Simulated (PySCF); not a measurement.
One ligand Y is varied and pulled off as a radical: Ti(F)3–Y. Isolated molecules, 0 K electronic values unless said otherwise. One relaxed conformer stands for each flexible species; it need not be the lowest. Multiplicities are imposed; where one is given, others were not computed. Strings in code marks are SMILES.

The dipole moment from two functionals at the same geometries (PBE-D3(BJ)/def2-SVP), both in PySCF: PBE-D3(BJ)/def2-TZVP and B3LYP-D3(BJ)/def2-TZVP. B3LYP has the VWN-RPA correlation part, as in Gaussian. 

```json
[
 {"species": "Y = Cl ([Ti(F)3(Cl)])", "B3LYP-D3(BJ)/def2-TZVP (D)": "0.24"},
 {"species": "Y = F", "B3LYP-D3(BJ)/def2-TZVP (D)": "0.00"},
 {"species": "Y = Br", "B3LYP-D3(BJ)/def2-TZVP (D)": "0.43"},
 {"species": "Y = CH3 ([Ti(F)3(CH3)])", "B3LYP-D3(BJ)/def2-TZVP (D)": "1.64"},
 {"species": "free radical OH (`[OH]`)", "B3LYP-D3(BJ)/def2-TZVP (D)": "1.78"},
 {"species": "free radical NH2 (`[NH2]`)", "B3LYP-D3(BJ)/def2-TZVP (D)": "1.96"},
 {"species": "free radical CH3", "B3LYP-D3(BJ)/def2-TZVP (D)": "0.00"},
 {"species": "free radical OCH3 (`C[O]`)", "B3LYP-D3(BJ)/def2-TZVP (D)": "2.07"},
 {"species": "free radical N(CH3)2 (`C[N]C`)", "B3LYP-D3(BJ)/def2-TZVP (D)": "1.72"}
]
```

Task: What does PBE-D3(BJ)/def2-TZVP give for each?

Result: 
- Y = Cl ([Ti(F)3(Cl)]): 0.12
- Y = F: 0.00
- Y = Br: 0.30
- Y = CH3 ([Ti(F)3(CH3)]): 1.39
- free radical OH (`[OH]`): 1.73
- free radical NH2 (`[NH2]`): 1.92
- free radical CH3: 0.00
- free radical OCH3 (`C[O]`): 2.10
- free radical N(CH3)2 (`C[N]C`): 1.70
Over these rows, drawn at random from the members with no instability flagged (it was tested for open shells, ions and some series alone), PBE minus B3LYP-D3(BJ): mean -0.06 D, from -0.25 D to +0.03 D.
